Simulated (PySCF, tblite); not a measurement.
# C3H4ClN: diradical character, part 3 of 4

tblite 0.8.0 and PySCF 2.14.0. Atoms count from 0.

## 14. Diradical character: CASSCF and SC-NEVPT2/def2-SVP (4,4), geometry of multiplicity 1

The job: settings as JSON, then the geometry in Å.

```
{"job": {"kind": "cas", "basis": "def2-SVP", "active": "natural", "max": 8}, "charge": 0, "high_spin_multiplicity": 3}
N      0.124496     1.597978     0.004322
C      0.032543     0.308306    -0.004560
C     -1.181937    -0.468869     0.121341
C      1.226863    -0.508079    -0.151681
Cl     2.748141     0.195479    -0.311032
H     -0.806408     2.008562     0.115150
H     -2.143083     0.038099     0.236976
H     -1.170717    -1.560717     0.103642
H      1.197123    -1.598773    -0.164519
```

Level: CASSCF and SC-NEVPT2/def2-SVP spin states, gas phase.

Output:

```text
start orbitals: natural orbitals of the high-spin HF determinant (converged)
active space: 4 electrons in 4 orbitals, 21 closed; orbitals optimised for multiplicities 3 1
macro   0  E = -629.5302470427  dE =  0.000e+00  |g| = 7.657e-02
macro   1  E = -629.5316418785  dE = -1.395e-03  |g| = 2.010e-02
macro   2  E = -629.5318259306  dE = -1.841e-04  |g| = 6.034e-03
macro   3  E = -629.5318336697  dE = -7.739e-06  |g| = 2.113e-03
macro   4  E = -629.5318348520  dE = -1.182e-06  |g| = 6.174e-04
macro   5  E = -629.5318349400  dE = -8.805e-08  |g| = 2.734e-04
CASSCF converged, mean energy = -629.5318349400
2S+1 = 3  root 0  E(CAS) = -629.54077212  E(NEVPT2) = -630.17419489  occupations 1.916 1.002 1.000 0.083
2S+1 = 3  root 1  E(CAS) = -629.36549658  E(NEVPT2) = -630.00323015  occupations 1.407 1.195 1.000 0.399
2S+1 = 1  root 0  E(CAS) = -629.52289776  E(NEVPT2) = -630.15903570  occupations 1.925 1.253 0.752 0.070
2S+1 = 1  root 1  E(CAS) = -629.46143750  E(NEVPT2) = -630.11189413  occupations 1.926 1.056 0.945 0.074
2S+1 = 1  root 2  E(CAS) = -629.28982284  E(NEVPT2) = -630.06480246  occupations 1.871 1.216 0.845 0.067
D(spin-spin) = -0.0499 cm-1, E/D = 0.125
D(spin-orbit) = 0.0000 cm-1, D(total) = -0.0499 cm-1, E/D = 0.125
```

Wall time 1.6 s (1 thread of Arm Neoverse V1, shared host); peak memory 0.43 GiB.

In short:

```csv
quantity,value
J (CASSCF),1961 cm⁻¹
J (NEVPT2),1664 cm⁻¹
low less high spin (NEVPT2),9.5 kcal/mol
diradical index y0,0.75
zero-field D,-0.050 cm⁻¹
```

## 15. Diradical character: CASSCF and SC-NEVPT2/def2-SVP (4,4), geometry of multiplicity 1

The job, as its differences from that of step 14:

```diff
@@ -1,2 +1,2 @@
-{"job": {"kind": "cas", "basis": "def2-SVP", "active": "natural", "max": 8}, "charge": 0, "high_spin_multiplicity": 3}
+{"job": {"kind": "cas", "basis": "def2-SVP", "active": "natural", "max": 6, "thr": 0.006, "orbitals": "low"}, "charge": 0, "high_spin_multiplicity": 3}
 N      0.124496     1.597978     0.004322
```

Level: CASSCF and SC-NEVPT2/def2-SVP spin states, gas phase.

Output:

```text
start orbitals: natural orbitals of the high-spin HF determinant (converged)
active space: 4 electrons in 4 orbitals, 21 closed; orbitals optimised for multiplicities 1
macro   0  E = -629.5192880907  dE =  0.000e+00  |g| = 1.380e-01
macro   1  E = -629.5230884883  dE = -3.800e-03  |g| = 3.872e-02
macro   2  E = -629.5235997036  dE = -5.112e-04  |g| = 1.230e-02
macro   3  E = -629.5236391417  dE = -3.944e-05  |g| = 4.378e-03
macro   4  E = -629.5236436978  dE = -4.556e-06  |g| = 1.414e-03
macro   5  E = -629.5236441271  dE = -4.293e-07  |g| = 5.330e-04
macro   6  E = -629.5236441888  dE = -6.173e-08  |g| = 1.963e-04
CASSCF converged, mean energy = -629.5236441888
2S+1 = 3  root 0  E(CAS) = -629.53844587  E(NEVPT2) = -630.17448451  occupations 1.920 1.002 1.000 0.078
2S+1 = 3  root 1  E(CAS) = -629.35854322  E(NEVPT2) = -630.00457649  occupations 1.450 1.175 1.000 0.375
2S+1 = 1  root 0  E(CAS) = -629.52364419  E(NEVPT2) = -630.15995231  occupations 1.930 1.285 0.720 0.066
2S+1 = 1  root 1  E(CAS) = -629.45168595  E(NEVPT2) = -630.11354420  occupations 1.931 1.050 0.951 0.069
2S+1 = 1  root 2  E(CAS) = -629.28393360  E(NEVPT2) = -630.06636907  occupations 1.869 1.261 0.807 0.063
D(spin-spin) = -0.0546 cm-1, E/D = 0.106
D(spin-orbit) = 0.0000 cm-1, D(total) = -0.0546 cm-1, E/D = 0.106
```

Run time: 1.6 s. Hardware: 1 thread of Arm Neoverse V1, shared host; peak memory 0.43 GiB.

J and the spin gap of this run are not to be taken as properties: the orbitals were optimised for multiplicity 1 alone, so the other state lies too high.

## 16. Diradical character: HF/def2-SVP, geometry of multiplicity 1

The job, as its differences from that of step 15:

```diff
@@ -1,2 +1,2 @@
-{"job": {"kind": "cas", "basis": "def2-SVP", "active": "natural", "max": 6, "thr": 0.006, "orbitals": "low"}, "charge": 0, "high_spin_multiplicity": 3}
+{"job": {"kind": "bs", "xc": "HF", "basis": "def2-SVP", "rks": true, "grid": 1}, "charge": 0, "high_spin_multiplicity": 3}
 N      0.124496     1.597978     0.004322
```

Method: HF/def2-SVP high-spin, broken-symmetry and restricted single points, gas phase.

Output:

```text
high-spin state, multiplicity 3
final grid: 77856 points
cycle   1  E = -629.4006066883  dE =  8.355e-01  |g| = 3.984e-01  |ddm| = 2.269e+00
cycle   2  E = -629.4906657697  dE = -9.006e-02  |g| = 2.330e-01  |ddm| = 6.868e-01
cycle   3  E = -629.5206363847  dE = -2.997e-02  |g| = 7.114e-02  |ddm| = 3.270e-01
cycle   4  E = -629.5287702066  dE = -8.134e-03  |g| = 3.796e-02  |ddm| = 1.340e-01
cycle   5  E = -629.5317413683  dE = -2.971e-03  |g| = 2.288e-02  |ddm| = 7.986e-02
cycle   6  E = -629.5334324892  dE = -1.691e-03  |g| = 8.975e-03  |ddm| = 8.087e-02
cycle   7  E = -629.5336477101  dE = -2.152e-04  |g| = 3.455e-03  |ddm| = 2.966e-02
cycle   8  E = -629.5336780980  dE = -3.039e-05  |g| = 1.490e-03  |ddm| = 9.741e-03
cycle   9  E = -629.5336839690  dE = -5.871e-06  |g| = 5.354e-04  |ddm| = 4.756e-03
cycle  10  E = -629.5336846126  dE = -6.436e-07  |g| = 2.256e-04  |ddm| = 1.605e-03
cycle  11  E = -629.5336847093  dE = -9.668e-08  |g| = 8.917e-05  |ddm| = 6.361e-04
cycle  12  E = -629.5336847242  dE = -1.488e-08  |g| = 3.012e-05  |ddm| = 2.560e-04
cycle  13  E = -629.5336847255  dE = -1.334e-09  |g| = 1.420e-05  |ddm| = 7.509e-05
converged SCF energy = -629.5336847255

broken-symmetry state, M_S = 0, start: spins of the second site flipped
final grid: 36864 points
cycle   1  E = -629.4903119006  dE = -3.661e-02  |g| = 7.712e-02  |ddm| = 2.549e-01
cycle   2  E = -629.4999132500  dE = -9.601e-03  |g| = 4.053e-02  |ddm| = 1.513e-01
cycle   3  E = -629.5027102974  dE = -2.797e-03  |g| = 2.874e-02  |ddm| = 7.128e-02
cycle   4  E = -629.5038743741  dE = -1.164e-03  |g| = 7.172e-03  |ddm| = 7.214e-02
cycle   5  E = -629.5039623170  dE = -8.794e-05  |g| = 3.984e-03  |ddm| = 1.476e-02
cycle   6  E = -629.5040026890  dE = -4.037e-05  |g| = 2.505e-03  |ddm| = 1.090e-02
cycle   7  E = -629.5040284436  dE = -2.575e-05  |g| = 2.293e-03  |ddm| = 7.867e-03
cycle   8  E = -629.5040434752  dE = -1.503e-05  |g| = 2.294e-03  |ddm| = 4.317e-03
cycle   9  E = -629.5040277061  dE =  1.577e-05  |g| = 2.255e-03  |ddm| = 4.520e-03
cycle  10  E = -629.5039152404  dE =  1.125e-04  |g| = 1.883e-03  |ddm| = 3.641e-02
[... 15 cycles left out ...]
cycle  26  E = -629.5037104688  dE =  2.689e-07  |g| = 1.360e-04  |ddm| = 2.140e-03
cycle  27  E = -629.5037101954  dE =  2.734e-07  |g| = 1.357e-04  |ddm| = 2.180e-03
cycle  28  E = -629.5037116617  dE = -1.466e-06  |g| = 1.401e-04  |ddm| = 1.143e-02
cycle  29  E = -629.5037091005  dE =  2.561e-06  |g| = 1.467e-04  |ddm| = 1.984e-02
cycle  30  E = -629.5037081319  dE =  9.686e-07  |g| = 1.683e-04  |ddm| = 6.605e-03
cycle  31  E = -629.5037105773  dE = -2.445e-06  |g| = 1.358e-04  |ddm| = 1.806e-02
cycle  32  E = -629.5037105787  dE = -1.403e-09  |g| = 1.355e-04  |ddm| = 1.115e-05
cycle  33  E = -629.5037101302  dE =  4.486e-07  |g| = 1.362e-04  |ddm| = 3.572e-03
cycle  34  E = -629.5037093347  dE =  7.954e-07  |g| = 1.448e-04  |ddm| = 6.161e-03
cycle  35  E = -629.5037088160  dE =  5.187e-07  |g| = 1.551e-04  |ddm| = 3.764e-03
SCF not converged, last energy = -629.5037088160
restart with level shift 0.3
final grid: 36864 points
cycle   1  E = -629.4817015701  dE = -2.800e-02  |g| = 8.713e-02  |ddm| = 1.751e-01
cycle   2  E = -629.4935924609  dE = -1.189e-02  |g| = 5.707e-02  |ddm| = 1.180e-01
cycle   3  E = -629.5015082331  dE = -7.916e-03  |g| = 2.773e-02  |ddm| = 1.278e-01
cycle   4  E = -629.5034529997  dE = -1.945e-03  |g| = 1.336e-02  |ddm| = 6.800e-02
cycle   5  E = -629.5038716330  dE = -4.186e-04  |g| = 6.077e-03  |ddm| = 2.913e-02
cycle   6  E = -629.5039722597  dE = -1.006e-04  |g| = 3.257e-03  |ddm| = 1.639e-02
cycle   7  E = -629.5040002844  dE = -2.802e-05  |g| = 2.361e-03  |ddm| = 7.701e-03
cycle   8  E = -629.5040191181  dE = -1.883e-05  |g| = 2.139e-03  |ddm| = 5.575e-03
cycle   9  E = -629.5040350401  dE = -1.592e-05  |g| = 2.122e-03  |ddm| = 4.658e-03
cycle  10  E = -629.5040387117  dE = -3.672e-06  |g| = 2.174e-03  |ddm| = 1.255e-03
...
cycle  60  E = -629.5037062778  dE =  2.919e-07  |g| = 2.577e-04  |ddm| = 1.656e-03
cycle  61  E = -629.5037078039  dE = -1.526e-06  |g| = 1.733e-03  |ddm| = 2.665e-02
cycle  62  E = -629.5037106935  dE = -2.890e-06  |g| = 8.172e-04  |ddm| = 8.533e-03
cycle  63  E = -629.5037123968  dE = -1.703e-06  |g| = 1.032e-03  |ddm| = 1.347e-02
cycle  64  E = -629.5037106207  dE =  1.776e-06  |g| = 8.914e-04  |ddm| = 1.564e-02
cycle  65  E = -629.5037101904  dE =  4.303e-07  |g| = 5.268e-04  |ddm| = 5.825e-03
cycle  66  E = -629.5037117036  dE = -1.513e-06  |g| = 7.618e-04  |ddm| = 1.272e-02
cycle  67  E = -629.5037136342  dE = -1.931e-06  |g| = 1.140e-03  |ddm| = 1.543e-02
cycle  68  E = -629.5037146074  dE = -9.732e-07  |g| = 2.756e-04  |ddm| = 1.754e-03
cycle  69  E = -629.5037091029  dE =  5.505e-06  |g| = 1.502e-03  |ddm| = 2.291e-02
cycle  70  E = -629.5037084707  dE =  6.322e-07  |g| = 1.014e-03  |ddm| = 1.168e-02
SCF not converged, last energy = -629.5037084707

<S^2> high spin = 2.2030, broken symmetry = 1.0231
E(HS) - E(BS) = -6579.03 cm-1
J_noodleman = 6579.03 cm-1
J_unprojected = 3289.51 cm-1
J_yamaguchi = 5575.62 cm-1

restricted closed-shell singlet
final grid: 36864 points
cycle   1  E = -629.3962468984  dE = -2.712e-02  |g| = 2.963e-01  |ddm| = 8.306e-01
cycle   2  E = -629.4059963394  dE = -9.749e-03  |g| = 2.264e-01  |ddm| = 5.337e-01
cycle   3  E = -629.4181508054  dE = -1.215e-02  |g| = 2.234e-02  |ddm| = 2.272e-01
cycle   4  E = -629.4183148532  dE = -1.640e-04  |g| = 8.783e-03  |ddm| = 3.283e-02
cycle   5  E = -629.4184014088  dE = -8.656e-05  |g| = 5.220e-03  |ddm| = 2.801e-02
cycle   6  E = -629.4184225796  dE = -2.117e-05  |g| = 2.962e-03  |ddm| = 1.184e-02
cycle   7  E = -629.4184358915  dE = -1.331e-05  |g| = 1.793e-03  |ddm| = 1.326e-02
cycle   8  E = -629.4184396513  dE = -3.760e-06  |g| = 1.013e-03  |ddm| = 7.282e-03
cycle   9  E = -629.4184410774  dE = -1.426e-06  |g| = 2.597e-04  |ddm| = 6.456e-03
cycle  10  E = -629.4184411577  dE = -8.030e-08  |g| = 4.657e-05  |ddm| = 1.667e-03
cycle  11  E = -629.4184411594  dE = -1.674e-09  |g| = 1.043e-05  |ddm| = 2.112e-04
converged SCF energy = -629.4184411594
```

It took 7 s on 1 thread of Arm Neoverse V1, shared host; peak memory 0.43 GiB.

Diagnosis: the SCF of the broken-symmetry state did not converge, so J is no result here.

## 17. Diradical character: CAM-B3LYP/def2-SVP, geometry of multiplicity 1

The job, as its differences from that of step 16:

```diff
@@ -1,2 +1,2 @@
-{"job": {"kind": "bs", "xc": "HF", "basis": "def2-SVP", "rks": true, "grid": 1}, "charge": 0, "high_spin_multiplicity": 3}
+{"job": {"kind": "bs", "xc": "CAM-B3LYP", "basis": "def2-SVP", "rks": true, "grid": 1}, "charge": 0, "high_spin_multiplicity": 3}
 N      0.124496     1.597978     0.004322
```

With the program's defaults for keys left out, this is: CAM-B3LYP/def2-SVP high-spin, broken-symmetry and restricted single points, gas phase.

Output:

```text
high-spin state, multiplicity 3
final grid: 36864 points
cycle   1  E = -631.2039799849  dE = -2.392e-02  |g| = 5.898e-02  |ddm| = 4.394e-01
cycle   2  E = -631.2065308435  dE = -2.551e-03  |g| = 4.392e-02  |ddm| = 1.331e-01
cycle   3  E = -631.2077884522  dE = -1.258e-03  |g| = 1.445e-02  |ddm| = 5.616e-02
cycle   4  E = -631.2081576051  dE = -3.692e-04  |g| = 8.420e-03  |ddm| = 3.760e-02
cycle   5  E = -631.2082436284  dE = -8.602e-05  |g| = 2.160e-03  |ddm| = 1.764e-02
cycle   6  E = -631.2082510453  dE = -7.417e-06  |g| = 1.439e-03  |ddm| = 5.027e-03
cycle   7  E = -631.2082532434  dE = -2.198e-06  |g| = 4.324e-04  |ddm| = 2.769e-03
cycle   8  E = -631.2082536892  dE = -4.459e-07  |g| = 2.600e-04  |ddm| = 1.078e-03
cycle   9  E = -631.2082538551  dE = -1.659e-07  |g| = 6.389e-05  |ddm| = 9.353e-04
cycle  10  E = -631.2082538633  dE = -8.192e-09  |g| = 2.991e-05  |ddm| = 2.017e-04
converged SCF energy = -631.2082538633

broken-symmetry state, M_S = 0, start: spins of the second site flipped
final grid: 36864 points
cycle   1  E = -631.1942757074  dE = -1.132e-02  |g| = 5.645e-02  |ddm| = 1.978e-01
cycle   2  E = -631.1947978202  dE = -5.221e-04  |g| = 7.303e-02  |ddm| = 1.573e-01
cycle   3  E = -631.1975416799  dE = -2.744e-03  |g| = 1.636e-02  |ddm| = 8.024e-02
cycle   4  E = -631.1978966382  dE = -3.550e-04  |g| = 5.647e-03  |ddm| = 4.407e-02
cycle   5  E = -631.1979289154  dE = -3.228e-05  |g| = 1.566e-03  |ddm| = 1.164e-02
cycle   6  E = -631.1979356795  dE = -6.764e-06  |g| = 9.692e-04  |ddm| = 4.302e-03
cycle   7  E = -631.1979406987  dE = -5.019e-06  |g| = 7.962e-04  |ddm| = 3.997e-03
cycle   8  E = -631.1979451139  dE = -4.415e-06  |g| = 5.939e-04  |ddm| = 4.349e-03
cycle   9  E = -631.1979499701  dE = -4.856e-06  |g| = 3.256e-04  |ddm| = 7.649e-03
cycle  10  E = -631.1979511847  dE = -1.215e-06  |g| = 9.932e-05  |ddm| = 5.107e-03
cycle  11  E = -631.1979512233  dE = -3.857e-08  |g| = 4.674e-05  |ddm| = 7.342e-04
cycle  12  E = -631.1979512253  dE = -2.036e-09  |g| = 4.060e-05  |ddm| = 3.261e-04
converged SCF energy = -631.1979512253

<S^2> high spin = 2.0454, broken symmetry = 0.9430
E(HS) - E(BS) = -2261.17 cm-1
J_noodleman = 2261.17 cm-1
J_unprojected = 1130.58 cm-1
J_yamaguchi = 2051.12 cm-1

restricted closed-shell singlet
final grid: 36864 points
cycle   1  E = -630.8063388964  dE =  2.952e-01  |g| = 1.116e+00  |ddm| = 1.804e+00
cycle   2  E = -630.2700102329  dE =  5.363e-01  |g| = 1.748e+00  |ddm| = 2.694e+00
cycle   3  E = -631.1417742748  dE = -8.718e-01  |g| = 2.628e-01  |ddm| = 1.644e+00
cycle   4  E = -631.1515452042  dE = -9.771e-03  |g| = 1.721e-01  |ddm| = 4.269e-01
cycle   5  E = -631.1591340868  dE = -7.589e-03  |g| = 4.478e-02  |ddm| = 1.923e-01
cycle   6  E = -631.1595620170  dE = -4.279e-04  |g| = 2.379e-02  |ddm| = 6.756e-02
cycle   7  E = -631.1597464577  dE = -1.844e-04  |g| = 1.214e-02  |ddm| = 2.689e-02
cycle   8  E = -631.1598193859  dE = -7.293e-05  |g| = 5.929e-03  |ddm| = 2.187e-02
cycle   9  E = -631.1598495510  dE = -3.017e-05  |g| = 1.797e-03  |ddm| = 2.134e-02
cycle  10  E = -631.1598527579  dE = -3.207e-06  |g| = 5.482e-04  |ddm| = 8.318e-03
cycle  11  E = -631.1598529662  dE = -2.083e-07  |g| = 1.632e-04  |ddm| = 2.133e-03
cycle  12  E = -631.1598529775  dE = -1.127e-08  |g| = 2.613e-05  |ddm| = 5.839e-04
cycle  13  E = -631.1598529779  dE = -3.516e-10  |g| = 1.148e-05  |ddm| = 7.864e-05
converged SCF energy = -631.1598529779
```

It took 9.4 s on 1 thread of Arm Neoverse V1, shared host; peak memory 0.43 GiB.

Key values:

| quantity | value |
| --- | --- |
| J (Yamaguchi) | 2051 cm⁻¹ |
| low less high spin, projected | 12.0 kcal/mol |
| closed shell less high spin (no spin gap: the broken-symmetry state lies far lower) | 30.4 kcal/mol |

## 18. Diradical character: B3LYP/def2-SVP, geometry of multiplicity 1

The job, as its differences from that of step 17:

```diff
@@ -1,2 +1,2 @@
-{"job": {"kind": "bs", "xc": "CAM-B3LYP", "basis": "def2-SVP", "rks": true, "grid": 1}, "charge": 0, "high_spin_multiplicity": 3}
+{"job": {"kind": "bs", "xc": "B3LYP", "basis": "def2-SVP", "rks": true, "grid": 1}, "charge": 0, "high_spin_multiplicity": 3}
 N      0.124496     1.597978     0.004322
```

With the program's defaults for keys left out, this is: B3LYP/def2-SVP high-spin, broken-symmetry and restricted single points, gas phase.

Output:

```text
high-spin state, multiplicity 3
final grid: 36864 points
cycle   1  E = -631.2996354494  dE = -2.865e-02  |g| = 7.569e-02  |ddm| = 5.449e-01
cycle   2  E = -631.3000120631  dE = -3.766e-04  |g| = 8.636e-02  |ddm| = 2.044e-01
cycle   3  E = -631.3041946880  dE = -4.183e-03  |g| = 1.708e-02  |ddm| = 1.169e-01
cycle   4  E = -631.3044121133  dE = -2.174e-04  |g| = 1.044e-02  |ddm| = 3.190e-02
cycle   5  E = -631.3045046059  dE = -9.249e-05  |g| = 4.580e-03  |ddm| = 2.207e-02
cycle   6  E = -631.3045161831  dE = -1.158e-05  |g| = 1.464e-03  |ddm| = 6.659e-03
cycle   7  E = -631.3045173708  dE = -1.188e-06  |g| = 5.424e-04  |ddm| = 2.125e-03
cycle   8  E = -631.3045176019  dE = -2.311e-07  |g| = 1.640e-04  |ddm| = 8.766e-04
cycle   9  E = -631.3045176280  dE = -2.615e-08  |g| = 5.834e-05  |ddm| = 3.515e-04
cycle  10  E = -631.3045176312  dE = -3.145e-09  |g| = 3.065e-05  |ddm| = 1.289e-04
converged SCF energy = -631.3045176312

broken-symmetry state, M_S = 0, start: spins of the second site flipped
final grid: 36864 points
cycle   1  E = -631.2916806975  dE = -7.002e-03  |g| = 9.984e-02  |ddm| = 3.079e-01
cycle   2  E = -631.2581257484  dE =  3.355e-02  |g| = 2.710e-01  |ddm| = 4.215e-01
cycle   3  E = -631.2972575309  dE = -3.913e-02  |g| = 1.309e-02  |ddm| = 3.085e-01
cycle   4  E = -631.2973302066  dE = -7.268e-05  |g| = 8.239e-03  |ddm| = 2.569e-02
cycle   5  E = -631.2973751191  dE = -4.491e-05  |g| = 2.185e-03  |ddm| = 1.339e-02
cycle   6  E = -631.2973791905  dE = -4.071e-06  |g| = 8.058e-04  |ddm| = 3.507e-03
cycle   7  E = -631.2973807976  dE = -1.607e-06  |g| = 6.532e-04  |ddm| = 2.909e-03
cycle   8  E = -631.2973816631  dE = -8.655e-07  |g| = 2.843e-04  |ddm| = 1.814e-03
cycle   9  E = -631.2973822986  dE = -6.355e-07  |g| = 2.361e-04  |ddm| = 2.560e-03
cycle  10  E = -631.2973824897  dE = -1.911e-07  |g| = 1.101e-04  |ddm| = 1.436e-03
cycle  11  E = -631.2973825316  dE = -4.190e-08  |g| = 4.580e-05  |ddm| = 9.780e-04
cycle  12  E = -631.2973825328  dE = -1.192e-09  |g| = 1.403e-05  |ddm| = 9.118e-05
converged SCF energy = -631.2973825328

<S^2> high spin = 2.0309, broken symmetry = 0.9115
E(HS) - E(BS) = -1565.97 cm-1
J_noodleman = 1565.97 cm-1
J_unprojected = 782.99 cm-1
J_yamaguchi = 1398.93 cm-1

restricted closed-shell singlet
final grid: 36864 points
cycle   1  E = -630.5175474553  dE =  6.903e-01  |g| = 1.533e+00  |ddm| = 2.515e+00
cycle   2  E = -626.0398446928  dE =  4.478e+00  |g| = 3.490e+00  |ddm| = 7.319e+00
cycle   3  E = -631.0820550504  dE = -5.042e+00  |g| = 7.884e-01  |ddm| = 6.632e+00
cycle   4  E = -631.2316251571  dE = -1.496e-01  |g| = 3.681e-01  |ddm| = 1.006e+00
cycle   5  E = -631.1781840959  dE =  5.344e-02  |g| = 4.974e-01  |ddm| = 1.034e+00
cycle   6  E = -631.2427176406  dE = -6.453e-02  |g| = 2.712e-01  |ddm| = 1.180e+00
cycle   7  E = -631.2692057308  dE = -2.649e-02  |g| = 4.842e-02  |ddm| = 4.073e-01
cycle   8  E = -631.2694014811  dE = -1.958e-04  |g| = 3.827e-02  |ddm| = 9.254e-02
cycle   9  E = -631.2697850942  dE = -3.836e-04  |g| = 1.771e-02  |ddm| = 3.013e-02
cycle  10  E = -631.2698614335  dE = -7.634e-05  |g| = 9.374e-03  |ddm| = 1.031e-02
cycle  11  E = -631.2698884595  dE = -2.703e-05  |g| = 2.943e-03  |ddm| = 8.177e-03
cycle  12  E = -631.2698913882  dE = -2.929e-06  |g| = 2.200e-04  |ddm| = 3.812e-03
cycle  13  E = -631.2698913970  dE = -8.828e-09  |g| = 1.074e-04  |ddm| = 3.097e-04
cycle  14  E = -631.2698914003  dE = -3.254e-09  |g| = 3.912e-05  |ddm| = 8.767e-05
converged SCF energy = -631.2698914003
```

It took 7.7 s on 1 thread of Arm Neoverse V1, shared host; peak memory 0.43 GiB.

In short:

```csv
quantity,value
J (Yamaguchi),1399 cm⁻¹
"low less high spin, projected",8.1 kcal/mol
closed shell less high spin (no spin gap: the broken-symmetry state lies far lower),21.7 kcal/mol
```

(Part 3 of 4 ends here.)
